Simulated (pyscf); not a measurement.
Single points on ωB97X-D3(BJ)/def2-SVP structures (PySCF, gas phase).

**Question.** For the elementary gas-phase step H₃C–N(CH₃)–Al(CH₃)–CH₃ + ammonia (NH₃) → H₃C–N(CH₃)–Al(CH₃)–NH₂ + methane (CH₄) (singlet surface; Al–C, H–N broken, Al–N, C–H formed), what barrier and reaction energy does ωB97M-D3(BJ)/def2-TZVP give, measured from the separated reactants?

**Answer.** ΔE‡ = 10.4 kcal/mol, ΔE = -21.9 kcal/mol. Zero-point energy shifts the barrier by -0.9 kcal/mol. It is a four-centre exchange, with an imaginary mode of 1500i cm⁻¹. On the reactant side the descent ends in an adduct with a Al–N contact (not fully relaxed), 23.0 kcal/mol under the separated species and 32.2 kcal/mol under the saddle at ωB97X-D3(BJ)/def2-TZVP. What is counted as formed (Al–N) is already present as a longer contact in the reactant adduct; forming that adduct is a step of its own. At the saddle there is also a short Al–H contact that neither side keeps. H₃C–N(CH₃)–Al(CH₃)–CH₃ lies 12.1 kcal/mol over its isomer H₃C–CH₂–CH₂–Al(CH₃)–NH₂ (electronic energy, ωB97M-D3(BJ)/def2-TZVP). One saddle was located; it need not be the lowest between these sides.
